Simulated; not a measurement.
Input for the program: R-wB97X-V/def2-TZVPPD on CH2O2 (SMILES O=CO) with ghost functions. Files ending in .json are basis or fitting sets from the Basis Set Exchange.

Input:
```yaml
crystal:
  periodic: [false, false, false]
  atoms:
    - {symbol: O, position_ang: [-0.98048935, -0.80330604, 3.32540415]}
    - {symbol: C, position_ang: [-0.18033714, -0.06523536, 3.85099524]}
    - {symbol: O, position_ang: [0.89271744, 0.45077773, 3.27906640]}
    - {symbol: H, position_ang: [-0.26688179, 0.26505170, 4.89707360]}
    - {symbol: H, position_ang: [0.94792359, 0.11536168, 2.31503779]}
basis:
  gaussian:
    orbitals: def2-TZVPPD.json
    ghost_atoms:
      - {symbol: C, position_ang: [-0.28242667, 0.21700349, 0.09658969]}
      - {symbol: N, position_ang: [0.80152730, -0.51392106, 0.77009952]}
      - {symbol: H, position_ang: [0.03996410, 1.24075050, -0.09343873]}
      - {symbol: H, position_ang: [-1.14173288, 0.24601657, 0.76498396]}
      - {symbol: H, position_ang: [-0.59079913, -0.23331086, -0.85141625]}
      - {symbol: H, position_ang: [1.62335655, -0.58019736, 0.18075694]}
      - {symbol: H, position_ang: [0.50019348, -1.45764737, 0.98961552]}
hamiltonian:
  xc: {name: wB97X-V}
scf: {lower_state_search: off}
```

The log:

```
WARN dft: RAYON_NUM_THREADS=1 ignored (pool sized by the plan → 1); use --threads N
Functional definition: wB97X-V
these checks for a lower state are left out or cut short: stability, starts, cluster_reference, orbital_swaps, neighbouring_geometries, increment
integrals: 0.32 GiB planned
1253 factors; their error is unknown
integrals: 0.36 GiB planned
415 factors; integrals over basis functions are off by at most 2.7e-5 eV
mean field: 1.85 GiB planned
mean field evaluation 1: about -5160.0916 eV, gradient 5.1e1 eV
mean field evaluation 2: about -5158.9691 eV, gradient 5.9e1 eV
mean field evaluation 4: about -5164.2001 eV, gradient 3.0e0 eV
mean field evaluation 8: about -5164.2193 eV, gradient 4.1e-2 eV
mean field evaluation 16: about -5164.2218 eV, gradient 1.1e-5 eV
mean field -5164.22184654 eV, -189.7816524249 hartree, gradient 3.6e-6 eV, S^2 0.000000; 0 other end points of the search recorded, 0 dependent functions left out
reference -5164.22184419 eV, -189.7816523387 hartree; 12, 12 occupied and 298, 298 virtual orbitals, 1253 factors
Total energy: -5164.22184419 eV, -189.7816523387 hartree
Checks for a lower state left out: stability, starts, cluster_reference, orbital_swaps, neighbouring_geometries, increment
```

Self-consistency was reached.

Cost: very roughly 7 core-seconds.
